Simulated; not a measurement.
Results at the PBE0-D4/def2-TZVP geometry: HOMO energy (PBE0/def2-TZVPP) -7.66 eV; HOMO–LUMO gap (ωB97M-V/def2-TZVPP) 12.07 eV; HOMO–LUMO gap (B3LYP/def2-TZVPP) 7.21 eV.

Each molecule was computed in one conformer, which needn't be the lowest.

Problem. Which molecule gave them?
A. `OCC1CC1`
B. `CS(C)=O`
C. `C=COCC`
D. `C=CCCO`

Solution. D. The others give `OCC1CC1`: -7.74, 12.80, 8.35; `C=COCC`: -6.68, 11.70, 7.13; `CS(C)=O`: -6.64, 11.46, 7.17.

B3LYP here is the variant with VWN-RPA as its local correlation; programs differ in this.

Wall times of runs on species here: PBE0-D4/def2-TZVP vibrational analysis (2 runs), 77 s to 2.7 min each. They ran on 4 threads of Arm Neoverse V1. Shared hosts; development build.
